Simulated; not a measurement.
Voigt–Reuss–Hill shear modulus of cubic BN at several levels of theory

No measured value is used here.

| level (code) | value (GPa) | cell (Å³/atom) |
|---|---|---|
| LDA | 404 | 5.74 |
| PBE | [?] | 5.95 |
| PBEsol | [?] | 5.86 |
| PBE-D3(BJ) | 392 | 5.86 |
| r²SCAN | 404 | 5.88 |
| HSE06 | 413 | 5.81 |
| PBE0 | 413 | 5.82 |

### Question
Fill in the missing entries.

### Answer

- PBE, value (GPa): 381
- PBEsol, value (GPa): 388

PBE-D3(BJ): the dispersion coefficients are held fixed in the derivatives. Each level is taken at its own relaxed cell. Cutoffs and k meshes differ between the levels. The program's density-functional and Hartree–Fock values are scalar-relativistic unless marked +SOC, with PAW data made under PBE.
